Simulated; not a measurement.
## Molecular dynamics of CH5B

The input (input.yaml):

```yaml
crystal:
  periodic: [false, false, false]
  atoms:
    - { symbol: B, position_ang: [0.000197, -0.018211, 0.021496] }
    - { symbol: C, position_ang: [-0.011863, -0.08232, 1.575424] }
    - { symbol: H, position_ang: [-0.972709, -0.379915, 2.039362] }
    - { symbol: H, position_ang: [0.837657, -0.61507, 2.046073] }
    - { symbol: H, position_ang: [0.125998, 0.998676, 1.845985] }
    - { symbol: H, position_ang: [1.046427, -0.095971, -0.601787] }
    - { symbol: H, position_ang: [-1.025707, 0.192812, -0.605055] }
basis:
  gaussian: { orbitals: def2-SVP }
hamiltonian:
  xc: pbe
  dispersion: d4
md:
  timestep: 0.5
  n_steps: 250
  ensemble: nve
  temperature: 200.0
  initial_velocities: maxwell_boltzmann
  seed: 301321
```

Launched with:

```bash
$ dft run input.yaml --threads 1 --pin off --max-ram 2048MiB --backend cpu --events-out ev --progress --plain --runs-dir out
```

It starts from a relaxed structure.

Output, in part (one step line in 5, the closing report, with atoms numbered from 0):

```
md step     0: t =     0.00 fs  T =   200.0 K  F+E_penalty+E_count = -1789.81024987 eV  E_kin = 0.129260 eV  conserved = -1789.68098987 eV  (22 SCF iters)
md step     5: t =     2.50 fs  T =   113.4 K  F+E_penalty+E_count = -1789.75355916 eV  E_kin = 0.073289 eV  conserved = -1789.68027064 eV  (26 SCF iters)
md step    10: t =     5.00 fs  T =    97.8 K  F+E_penalty+E_count = -1789.74377101 eV  E_kin = 0.063180 eV  conserved = -1789.68059078 eV  (26 SCF iters)
md step    15: t =     7.50 fs  T =    70.0 K  F+E_penalty+E_count = -1789.72563328 eV  E_kin = 0.045254 eV  conserved = -1789.68037924 eV  (26 SCF iters)
md step    20: t =    10.00 fs  T =   110.4 K  F+E_penalty+E_count = -1789.75194669 eV  E_kin = 0.071364 eV  conserved = -1789.68058299 eV  (26 SCF iters)
md step    25: t =    12.50 fs  T =   140.7 K  F+E_penalty+E_count = -1789.77161063 eV  E_kin = 0.090928 eV  conserved = -1789.68068284 eV  (25 SCF iters)
md step    30: t =    15.00 fs  T =    93.8 K  F+E_penalty+E_count = -1789.74096238 eV  E_kin = 0.060614 eV  conserved = -1789.68034816 eV  (25 SCF iters)
md step    35: t =    17.50 fs  T =   102.2 K  F+E_penalty+E_count = -1789.74676964 eV  E_kin = 0.066022 eV  conserved = -1789.68074805 eV  (25 SCF iters)
md step    40: t =    20.00 fs  T =    61.5 K  F+E_penalty+E_count = -1789.71994062 eV  E_kin = 0.039751 eV  conserved = -1789.68018925 eV  (25 SCF iters)
md step    45: t =    22.50 fs  T =   127.5 K  F+E_penalty+E_count = -1789.76318866 eV  E_kin = 0.082375 eV  conserved = -1789.68081377 eV  (25 SCF iters)
md step    50: t =    25.00 fs  T =   109.3 K  F+E_penalty+E_count = -1789.75103060 eV  E_kin = 0.070639 eV  conserved = -1789.68039181 eV  (25 SCF iters)
md step    55: t =    27.50 fs  T =   120.5 K  F+E_penalty+E_count = -1789.75852454 eV  E_kin = 0.077877 eV  conserved = -1789.68064778 eV  (23 SCF iters)
md step    60: t =    30.00 fs  T =    82.3 K  F+E_penalty+E_count = -1789.73361466 eV  E_kin = 0.053183 eV  conserved = -1789.68043118 eV  (25 SCF iters)
md step    65: t =    32.50 fs  T =    93.0 K  F+E_penalty+E_count = -1789.74064047 eV  E_kin = 0.060095 eV  conserved = -1789.68054511 eV  (26 SCF iters)
md step    70: t =    35.00 fs  T =   116.8 K  F+E_penalty+E_count = -1789.75610163 eV  E_kin = 0.075517 eV  conserved = -1789.68058462 eV  (26 SCF iters)
md step    75: t =    37.50 fs  T =   105.8 K  F+E_penalty+E_count = -1789.74880734 eV  E_kin = 0.068373 eV  conserved = -1789.68043441 eV  (26 SCF iters)
md step    80: t =    40.00 fs  T =   115.1 K  F+E_penalty+E_count = -1789.75515550 eV  E_kin = 0.074395 eV  conserved = -1789.68076079 eV  (26 SCF iters)
md step    85: t =    42.50 fs  T =    47.0 K  F+E_penalty+E_count = -1789.71059894 eV  E_kin = 0.030374 eV  conserved = -1789.68022533 eV  (26 SCF iters)
md step    90: t =    45.00 fs  T =    82.2 K  F+E_penalty+E_count = -1789.73380801 eV  E_kin = 0.053122 eV  conserved = -1789.68068629 eV  (26 SCF iters)
md step    95: t =    47.50 fs  T =    84.7 K  F+E_penalty+E_count = -1789.73513403 eV  E_kin = 0.054714 eV  conserved = -1789.68042030 eV  (26 SCF iters)
md step   100: t =    50.00 fs  T =   118.3 K  F+E_penalty+E_count = -1789.75702422 eV  E_kin = 0.076451 eV  conserved = -1789.68057307 eV  (25 SCF iters)
md step   105: t =    52.50 fs  T =   118.4 K  F+E_penalty+E_count = -1789.75714613 eV  E_kin = 0.076498 eV  conserved = -1789.68064777 eV  (26 SCF iters)
md step   110: t =    55.00 fs  T =    86.0 K  F+E_penalty+E_count = -1789.73601513 eV  E_kin = 0.055599 eV  conserved = -1789.68041635 eV  (25 SCF iters)
md step   115: t =    57.50 fs  T =   103.7 K  F+E_penalty+E_count = -1789.74759863 eV  E_kin = 0.067002 eV  conserved = -1789.68059706 eV  (26 SCF iters)
md step   120: t =    60.00 fs  T =    97.1 K  F+E_penalty+E_count = -1789.74314648 eV  E_kin = 0.062760 eV  conserved = -1789.68038685 eV  (25 SCF iters)
md step   125: t =    62.50 fs  T =   134.2 K  F+E_penalty+E_count = -1789.76745168 eV  E_kin = 0.086737 eV  conserved = -1789.68071447 eV  (25 SCF iters)
md step   130: t =    65.00 fs  T =   105.9 K  F+E_penalty+E_count = -1789.74884319 eV  E_kin = 0.068451 eV  conserved = -1789.68039183 eV  (23 SCF iters)
md step   135: t =    67.50 fs  T =   100.3 K  F+E_penalty+E_count = -1789.74546964 eV  E_kin = 0.064847 eV  conserved = -1789.68062242 eV  (25 SCF iters)
md step   140: t =    70.00 fs  T =    76.5 K  F+E_penalty+E_count = -1789.72987255 eV  E_kin = 0.049474 eV  conserved = -1789.68039868 eV  (26 SCF iters)
md step   145: t =    72.50 fs  T =   100.4 K  F+E_penalty+E_count = -1789.74545354 eV  E_kin = 0.064874 eV  conserved = -1789.68057926 eV  (25 SCF iters)
md step   150: t =    75.00 fs  T =    99.4 K  F+E_penalty+E_count = -1789.74473098 eV  E_kin = 0.064243 eV  conserved = -1789.68048780 eV  (25 SCF iters)
md step   155: t =    77.50 fs  T =   113.1 K  F+E_penalty+E_count = -1789.75374613 eV  E_kin = 0.073122 eV  conserved = -1789.68062396 eV  (25 SCF iters)
md step   160: t =    80.00 fs  T =   108.5 K  F+E_penalty+E_count = -1789.75062445 eV  E_kin = 0.070144 eV  conserved = -1789.68048065 eV  (24 SCF iters)
md step   165: t =    82.50 fs  T =   112.0 K  F+E_penalty+E_count = -1789.75282037 eV  E_kin = 0.072357 eV  conserved = -1789.68046361 eV  (25 SCF iters)
md step   170: t =    85.00 fs  T =   131.3 K  F+E_penalty+E_count = -1789.76553772 eV  E_kin = 0.084856 eV  conserved = -1789.68068127 eV  (26 SCF iters)
md step   175: t =    87.50 fs  T =   107.0 K  F+E_penalty+E_count = -1789.74953262 eV  E_kin = 0.069153 eV  conserved = -1789.68037992 eV  (26 SCF iters)
md step   180: t =    90.00 fs  T =   118.1 K  F+E_penalty+E_count = -1789.75694874 eV  E_kin = 0.076347 eV  conserved = -1789.68060141 eV  (26 SCF iters)
md step   185: t =    92.50 fs  T =   108.8 K  F+E_penalty+E_count = -1789.75071333 eV  E_kin = 0.070301 eV  conserved = -1789.68041277 eV  (26 SCF iters)
md step   190: t =    95.00 fs  T =   136.6 K  F+E_penalty+E_count = -1789.76892466 eV  E_kin = 0.088255 eV  conserved = -1789.68066968 eV  (26 SCF iters)
md step   195: t =    97.50 fs  T =   111.7 K  F+E_penalty+E_count = -1789.75257911 eV  E_kin = 0.072199 eV  conserved = -1789.68038014 eV  (25 SCF iters)
md step   200: t =   100.00 fs  T =   115.1 K  F+E_penalty+E_count = -1789.75504717 eV  E_kin = 0.074359 eV  conserved = -1789.68068867 eV  (25 SCF iters)
md step   205: t =   102.50 fs  T =    90.3 K  F+E_penalty+E_count = -1789.73868057 eV  E_kin = 0.058354 eV  conserved = -1789.68032656 eV  (23 SCF iters)
md step   210: t =   105.00 fs  T =   128.3 K  F+E_penalty+E_count = -1789.76359487 eV  E_kin = 0.082940 eV  conserved = -1789.68065530 eV  (25 SCF iters)
md step   215: t =   107.50 fs  T =   115.9 K  F+E_penalty+E_count = -1789.75536565 eV  E_kin = 0.074908 eV  conserved = -1789.68045783 eV  (25 SCF iters)
md step   220: t =   110.00 fs  T =   124.0 K  F+E_penalty+E_count = -1789.76083415 eV  E_kin = 0.080128 eV  conserved = -1789.68070614 eV  (26 SCF iters)
md step   225: t =   112.50 fs  T =    76.2 K  F+E_penalty+E_count = -1789.72957934 eV  E_kin = 0.049240 eV  conserved = -1789.68033966 eV  (25 SCF iters)
md step   230: t =   115.00 fs  T =    91.0 K  F+E_penalty+E_count = -1789.73933909 eV  E_kin = 0.058798 eV  conserved = -1789.68054105 eV  (25 SCF iters)
md step   235: t =   117.50 fs  T =   115.6 K  F+E_penalty+E_count = -1789.75534613 eV  E_kin = 0.074729 eV  conserved = -1789.68061744 eV  (26 SCF iters)
md step   240: t =   120.00 fs  T =   112.5 K  F+E_penalty+E_count = -1789.75315590 eV  E_kin = 0.072740 eV  conserved = -1789.68041588 eV  (26 SCF iters)
md step   245: t =   122.50 fs  T =   121.4 K  F+E_penalty+E_count = -1789.75923398 eV  E_kin = 0.078464 eV  conserved = -1789.68076948 eV  (25 SCF iters)
md step   250: t =   125.00 fs  T =    60.3 K  F+E_penalty+E_count = -1789.71921919 eV  E_kin = 0.038993 eV  conserved = -1789.68022631 eV  (23 SCF iters)
Total energy: -1789.71924824 eV, -65.7709692575 hartree
Atom 0 at    -0.009978    -0.010894     0.034820 Å, force     0.571799    -0.302141    -1.035188 eV/Å
Atom 1 at    -0.014144    -0.052165     1.558614 Å, force    -0.181550     1.559950     1.479721 eV/Å
Atom 2 at    -0.496471    -0.963298     1.901352 Å, force    -0.262252    -0.908401     0.272033 eV/Å
Atom 3 at     1.024023    -0.113149     1.956858 Å, force     0.117240    -0.251276    -0.176210 eV/Å
Atom 4 at    -0.481881     0.793650     2.161566 Å, force     0.192125    -0.494489    -0.757537 eV/Å
Atom 5 at     0.528159    -0.944115    -0.579681 Å, force    -0.234285     0.200709     0.215954 eV/Å
Atom 6 at    -0.425866     0.889656    -0.658100 Å, force    -0.203077     0.195647     0.001227 eV/Å
Dipole moment:     0.003362    -0.028482     0.201442 e Å
```

The run went to its last step. The conserved energy stayed within 0.13 meV per atom of its start (net change 0.11 meV per atom), so the integration is sound. Over the second half the temperature averaged 0.54 of the 200 K drawn at the start: a run that starts near a minimum puts about half its kinetic energy into the potential. A run of 0.12 ps of so small a system gives no equilibrium averages.

The same pairs are bonded in the first frame and the last. Pairs count as bonded within 1.25 times the sum of covalent radii (0.12 Å more for H–H).

Last frame:

```xyz
7
Properties=species:S:1:pos:R:3
B -0.010 -0.011 0.035
C -0.014 -0.052 1.559
H -0.496 -0.963 1.901
H 1.024 -0.113 1.957
H -0.482 0.794 2.162
H 0.528 -0.944 -0.580
H -0.426 0.890 -0.658
```

The run took 3 min on 1 thread of Arm Neoverse V2, with other jobs on the host, peak memory 0.084 GiB.
